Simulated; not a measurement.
Zinc-blende AlSb, treated with HSE06 (PAW).

Numerical settings: plane-wave cutoff 520 eV, 8×8×8 k mesh, scalar-relativistic PAW data made under PBE.

Computed at the level's own relaxed cell.

Hill averages of the elastic tensor: K = 56.3 GPa, G = 32.8 GPa. Volume 29.348 Å³/atom, mean atomic mass 74.371 u.

Question: Work out the density, the sound velocities of a polycrystal and the elastic Debye temperature at this level.

Answer: ρ = 1.66054 × 74.371/29.348 = 4.208 g/cm³. v_l = √[(K + 4G/3)/ρ] = 4.876 km/s and v_t = √(G/ρ) = 2.792 km/s. The mean follows from 3/v_m³ = 1/v_l³ + 2/v_t³: v_m = 3.102 km/s. Θ_D = (ħ/k_B) v_m (6π²/V)^(1/3) = 76.38 K Å s/km × 3.102 × 1.2636 Å⁻¹ = 299 K, counting all atoms of the cell.
